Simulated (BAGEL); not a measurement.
# C4H8O2 (SMILES CCCC(=O)O) at PBE0/6-31G(d) (density fitting with cc-pvqz-jkfit, spherical functions)

Aim: the energy change on altering one bond length of C4H8O2 at PBE0/6-31G* (density fitting with cc-pvqz-jkfit, spherical functions), from 2 runs. 

Program for the calculation: BAGEL 1.2.2.

**1. Starting point**

C4H8O2 has 14 atoms, charge 0, and is taken as a singlet. As SMILES, `CCCC(=O)O`. Geometry: relaxed at PBE0-D4/def2-TZVP. This is one conformer, not always the lowest.

Bond lengths: C1–C2 1.519 Å, C2–C3 1.527 Å, C3–C4 1.501 Å, C4–O5 1.201 Å, C4–O6 1.347 Å, C1–H7 1.093 Å, C1–H8 1.093 Å, C1–H9 1.092 Å, C2–H10 1.094 Å, C2–H11 1.093 Å, C3–H12 1.095 Å, C3–H13 1.091 Å, O6–H14 0.967 Å. Some angles: C1–C2–C3 112.9°, C2–C3–C4 113.3°, C3–C4–O5 125.9°, C3–C4–O6 112.0°, O5–C4–O6 122.1°, C1–C2–H10 109.8°, C1–C2–H11 110.1°, C3–C2–H10 108.0°, C3–C2–H11 109.2°, C2–C1–H7 111.4°.

**2. A single-point energy at PBE0/6-31G(d) (density fitting with cc-pvqz-jkfit, spherical functions)**

calc.json reads:

```json
{ "bagel" : [

{
  "title" : "molecule",
  "basis" : "6-31gs.json",
  "df_basis" : "cc-pvqz-jkfit",
  "angstrom" : true,
  "geometry" : [
    { "atom" : "C", "xyz" : [      -0.645840,       0.993790,       1.157890 ] },
    { "atom" : "C", "xyz" : [      -0.617450,       0.806450,      -0.349040 ] },
    { "atom" : "C", "xyz" : [      -0.402320,      -0.647170,      -0.763400 ] },
    { "atom" : "C", "xyz" : [       0.897730,      -1.217930,      -0.275680 ] },
    { "atom" : "O", "xyz" : [       1.025050,      -2.205320,       0.395840 ] },
    { "atom" : "O", "xyz" : [       1.954130,      -0.488310,      -0.683910 ] },
    { "atom" : "H", "xyz" : [       0.301560,       0.696100,       1.615410 ] },
    { "atom" : "H", "xyz" : [      -1.434980,       0.392190,       1.616680 ] },
    { "atom" : "H", "xyz" : [      -0.824700,       2.038310,       1.420850 ] },
    { "atom" : "H", "xyz" : [      -1.562220,       1.146200,      -0.783220 ] },
    { "atom" : "H", "xyz" : [       0.169050,       1.424920,      -0.788950 ] },
    { "atom" : "H", "xyz" : [      -0.405690,      -0.724650,      -1.855400 ] },
    { "atom" : "H", "xyz" : [      -1.195280,      -1.288560,      -0.376750 ] },
    { "atom" : "H", "xyz" : [       2.740960,      -0.925980,      -0.330330 ] }
  ]
},

{
  "title" : "ks",
  "xc_func" : "pbe0"
},

{
  "title" : "print",
  "file" : "orbitals.molden",
  "orbitals" : true
}

]}
```

The basis set 6-31G* is read from a file made from the Basis Set Exchange's data (not shown).

The run is started by

```bash
BAGEL_NUM_THREADS=1 BAGEL calc.json > calc.out
```

Log:

```text
* using 1 threads per process

  ===============================================================
  ===============================================================

  *** Geometry ***

  { "atom" : "C", "xyz" : [     -1.220461,      1.877991,      2.188095 ] },
  { "atom" : "C", "xyz" : [     -1.166811,      1.523970,     -0.659590 ] },
  { "atom" : "C", "xyz" : [     -0.760275,     -1.222974,     -1.442617 ] },
  { "atom" : "C", "xyz" : [      1.696464,     -2.301554,     -0.520960 ] },
  { "atom" : "O", "xyz" : [      1.937064,     -4.167451,      0.748029 ] },
  { "atom" : "O", "xyz" : [      3.692771,     -0.922772,     -1.292403 ] },
  { "atom" : "H", "xyz" : [      0.569866,      1.315438,      3.052682 ] },
  { "atom" : "H", "xyz" : [     -2.711719,      0.741132,      3.055082 ] },
  { "atom" : "H", "xyz" : [     -1.558457,      3.851848,      2.685017 ] },
  { "atom" : "H", "xyz" : [     -2.952168,      2.166004,     -1.480071 ] },
  { "atom" : "H", "xyz" : [      0.319458,      2.692709,     -1.490899 ] },
  { "atom" : "H", "xyz" : [     -0.766643,     -1.369390,     -3.506198 ] },
  { "atom" : "H", "xyz" : [     -2.258752,     -2.435025,     -0.711954 ] },
  { "atom" : "H", "xyz" : [      5.179664,     -1.749849,     -0.624233 ] },

  Number of auxiliary basis functions:     1044

  Since a DF basis is specified, we compute 2- and 3-index integrals:
    o Being stored without compression. Storage requirement is 0.084 GB

  Number of basis functions:      100
  Number of electrons      :       48

    * METHOD: MOLECULE                             1.50

  *** Kohn-Sham DFT ***

    * Removing 30322 points whose weight is below 1.00e-10
    * Grid points: 178362

  === Nuclear Repulsion ===
   245.5949266165

       - DIIS with orbital gradients will be used.

  === KS iteration (pbe0 / 6-31gs.json) ===
      0       -250.87841767          0.14113521           0.90
      1       -159.51777407          0.17537812           0.90
      2       -158.59295734          0.20830302           0.88
      3       -272.61018338          0.14069651           0.88
      4       -300.58570745          0.07816662           0.87
      5       -299.19641077          0.06869566           0.89
      6       -307.01462849          0.02278061           0.89
      7       -307.21150299          0.01446591           0.88
      8       -307.33754052          0.00439559           0.88
      9       -307.34470569          0.00378577           0.89
     10       -307.35377728          0.00109351           0.89
     11       -307.35470103          0.00024190           0.89
     12       -307.35472212          0.00015284           0.89
     13       -307.35473658          0.00002995           0.87
     14       -307.35473687          0.00002060           0.88
     15       -307.35473711          0.00000344           0.89
     16       -307.35473711          0.00000340           0.89
     17       -307.35473712          0.00000082           0.89
     18       -307.35473712          0.00000024           0.89
     19       -307.35473712          0.00000011           0.90
     20       -307.35473712          0.00000002           0.89
     21       -307.35473712          0.00000001           0.87
    * SCF iteration converged.

    * Permanent dipole moment:
           (    0.000889,    -0.591532,     0.322740) a.u.

    * METHOD: KS                                  20.85

    * METHOD: PRINT                                0.02

  ===============================================================
```

Run time: 23 s. Hardware: 1 thread of Arm Neoverse V2, shared host; peak memory 0.82 GiB.

**3. The distorted shape**

input.json reads:

```json
{ "bagel" : [

{
  "title" : "molecule",
  "basis" : "6-31gs.json",
  "df_basis" : "cc-pvqz-jkfit",
  "angstrom" : true,
  "geometry" : [
    { "atom" : "C", "xyz" : [      -1.035827,       1.165006,       1.011584 ] },
    { "atom" : "C", "xyz" : [      -1.007437,       0.977666,      -0.495346 ] },
    { "atom" : "C", "xyz" : [      -0.792307,      -0.475954,      -0.909706 ] },
    { "atom" : "C", "xyz" : [       0.897730,      -1.217930,      -0.275680 ] },
    { "atom" : "O", "xyz" : [       1.025050,      -2.205320,       0.395840 ] },
    { "atom" : "O", "xyz" : [       1.954130,      -0.488310,      -0.683910 ] },
    { "atom" : "H", "xyz" : [      -0.088427,       0.867316,       1.469104 ] },
    { "atom" : "H", "xyz" : [      -1.824967,       0.563406,       1.470374 ] },
    { "atom" : "H", "xyz" : [      -1.214687,       2.209526,       1.274544 ] },
    { "atom" : "H", "xyz" : [      -1.952207,       1.317416,      -0.929526 ] },
    { "atom" : "H", "xyz" : [      -0.220937,       1.596136,      -0.935256 ] },
    { "atom" : "H", "xyz" : [      -0.795677,      -0.553434,      -2.001706 ] },
    { "atom" : "H", "xyz" : [      -1.585267,      -1.117344,      -0.523056 ] },
    { "atom" : "H", "xyz" : [       2.740960,      -0.925980,      -0.330330 ] }
  ]
},

{ "title" : "ks", "xc_func" : "pbe0" },

{ "title" : "print", "file" : "orbitals.molden", "orbitals" : true }

]}
```

The basis set 6-31G* is read from a file made from the Basis Set Exchange's data (not shown).

The run is started by

```bash
BAGEL_NUM_THREADS=1 BAGEL input.json > input.out
```

Log:

```text
* using 1 threads per process

  ===============================================================
  ===============================================================

  *** Geometry ***

  { "atom" : "C", "xyz" : [     -1.957429,      2.201542,      1.911617 ] },
  { "atom" : "C", "xyz" : [     -1.903780,      1.847521,     -0.936068 ] },
  { "atom" : "C", "xyz" : [     -1.497243,     -0.899423,     -1.719095 ] },
  { "atom" : "C", "xyz" : [      1.696464,     -2.301554,     -0.520960 ] },
  { "atom" : "O", "xyz" : [      1.937064,     -4.167451,      0.748029 ] },
  { "atom" : "O", "xyz" : [      3.692771,     -0.922772,     -1.292403 ] },
  { "atom" : "H", "xyz" : [     -0.167103,      1.638990,      2.776204 ] },
  { "atom" : "H", "xyz" : [     -3.448688,      1.064683,      2.778604 ] },
  { "atom" : "H", "xyz" : [     -2.295426,      4.175399,      2.408539 ] },
  { "atom" : "H", "xyz" : [     -3.689137,      2.489555,     -1.756550 ] },
  { "atom" : "H", "xyz" : [     -0.417510,      3.016260,     -1.767378 ] },
  { "atom" : "H", "xyz" : [     -1.503612,     -1.045839,     -3.782676 ] },
  { "atom" : "H", "xyz" : [     -2.995720,     -2.111474,     -0.988433 ] },
  { "atom" : "H", "xyz" : [      5.179664,     -1.749849,     -0.624233 ] },

  Number of auxiliary basis functions:     1044

  Since a DF basis is specified, we compute 2- and 3-index integrals:
    o Being stored without compression. Storage requirement is 0.084 GB

  Number of basis functions:      100
  Number of electrons      :       48

    * METHOD: MOLECULE                             1.47

  *** Kohn-Sham DFT ***

    * Removing 29068 points whose weight is below 1.00e-10
    * Grid points: 179616

  === Nuclear Repulsion ===
   232.3199235290

       - DIIS with orbital gradients will be used.

  === KS iteration (pbe0 / 6-31gs.json) ===
      0       -255.54617250          0.12924971           0.91
      1       -173.05842876          0.18932902           0.90
      2       -135.24341884          0.16892220           0.89
      3       -188.88696561          0.18300894           0.89
      4       -281.60768576          0.12365439           0.89
      5       -306.71857344          0.02917145           0.89
      6       -306.31958336          0.03909242           0.90
      7       -307.23729424          0.01000517           0.89
      8       -307.29528462          0.00350854           0.88
      9       -307.30246464          0.00105776           0.89
     10       -307.30318493          0.00039730           0.89
     11       -307.30329965          0.00011365           0.89
     12       -307.30330886          0.00002240           0.89
     13       -307.30330920          0.00001018           0.88
     14       -307.30330927          0.00000373           0.88
     15       -307.30330928          0.00000168           0.89
     16       -307.30330928          0.00000076           0.89
     17       -307.30330928          0.00000069           0.89
     18       -307.30330928          0.00000009           0.89
     19       -307.30330928          0.00000005           0.89
     20       -307.30330928          0.00000002           0.89
     21       -307.30330928          0.00000001           0.89
    * SCF iteration converged.

    * Permanent dipole moment:
           (   -0.007782,    -0.575196,     0.303102) a.u.

    * METHOD: KS                                  20.94

    * METHOD: PRINT                                0.02

  ===============================================================
```

Run time: 23 s. Hardware: 1 thread of Arm Neoverse V2, shared host; peak memory 0.83 GiB.

**4. Summary of results**

Level: PBE0/6-31G* (density fitting with cc-pvqz-jkfit, spherical functions).

| quantity | value |
| --- | --- |
| first shape: total energy | -307.35474 Eh |
| first shape: dipole moment | 1.71 D |
| first shape: HOMO energy | -7.63 eV |
| first shape: LUMO energy | 0.63 eV |
| first shape: HOMO–LUMO gap | 8.27 eV |
| distorted shape: total energy | -307.30331 Eh |
| distorted shape: dipole moment | 1.65 D |
| distorted shape: HOMO energy | -7.40 eV |
| distorted shape: LUMO energy | 0.64 eV |
| distorted shape: HOMO–LUMO gap | 8.04 eV |
| energy change with the C3–C4 bond stretched from 1.501 to 1.952 Å | 1.399 eV |

**Reading.** With the C3–C4 bond stretched from 1.501 to 1.952 Å the energy rises by 1.40 eV (32 kcal/mol). The first shape isn't relaxed at this level, so the change isn't measured from a minimum.
